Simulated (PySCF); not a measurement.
CCl$_{4}$, charge -1, doublet, at the geometry of the source list (a state made from the parent by changing its charge; the spin is typed, not shown lowest) (in this run its highest filled SCF level lies above zero, so its values depend strongly on the basis, on diffuse functions most of all). Base run: PySCF with PBE/6-31G*.

Geometry (Å):
```xyz
5

Cl     1.3477    -1.1420    -0.0910
C      0.0000     0.0000     0.0000
Cl     0.6272     1.6539    -0.0055
Cl    -1.0642    -0.2316    -1.3938
Cl    -0.9108    -0.2803     1.4902
```
Charge -1, spin multiplicity 2.
Orbitals are unrestricted.
All else is at PySCF's defaults.
Base energy -1877.98816 Eh.

Variants of this job, named by their change:

```json
[
 {"change": "base", "ΔE vs base (µEh)": "0.0", "SCF cycles": "10", "<S^2>": "0.751", "outcome": "converged"},
 {"change": "conv_tol_grad = 1e-3", "ΔE vs base (µEh)": "0.0", "SCF cycles": "8", "<S^2>": "0.751", "outcome": "converged"},
 {"change": "init_guess = 1e", "ΔE vs base (µEh)": "0.0", "SCF cycles": "18", "<S^2>": "0.751", "outcome": "converged"},
 {"change": "conv_tol = 1e-4", "ΔE vs base (µEh)": "2.7", "SCF cycles": "5", "<S^2>": "0.751", "outcome": "converged"},
 {"change": "init_guess = atom", "ΔE vs base (µEh)": "0.0", "SCF cycles": "9", "<S^2>": "0.751", "outcome": "converged"},
 {"change": "init_guess = mod_huckel", "ΔE vs base (µEh)": "0.0", "SCF cycles": "15", "<S^2>": "0.751", "outcome": "converged"},
 {"change": "level_shift = 0.1 (with mf.max_cycle = 100)", "ΔE vs base (µEh)": "0.0", "SCF cycles": "8", "<S^2>": "0.751", "outcome": "converged"},
 {"change": "level_shift = 0.5 (with mf.max_cycle = 100)", "ΔE vs base (µEh)": "0.0", "SCF cycles": "18", "<S^2>": "0.751", "outcome": "converged"},
 {"change": "conv_tol_grad = 1e-7", "ΔE vs base (µEh)": "0.0", "SCF cycles": "11", "<S^2>": "0.751", "outcome": "converged"},
 {"change": "diis = off (with mf.max_cycle = 100)", "ΔE vs base (µEh)": "-", "SCF cycles": "100", "<S^2>": "-", "outcome": "not converged"},
 {"change": "diis_space = 4", "ΔE vs base (µEh)": "0.0", "SCF cycles": "10", "<S^2>": "0.751", "outcome": "converged"},
 {"change": "DIIS = EDIIS", "ΔE vs base (µEh)": "-", "SCF cycles": "50", "<S^2>": "-", "outcome": "not converged"},
 {"change": "solver = newton", "ΔE vs base (µEh)": "0.0", "SCF cycles": "-", "<S^2>": "0.751", "outcome": "converged"}
]
```

Open shells are given as the SCF converged; they aren't shown to be the lowest states, and a large step between rows can be another state.
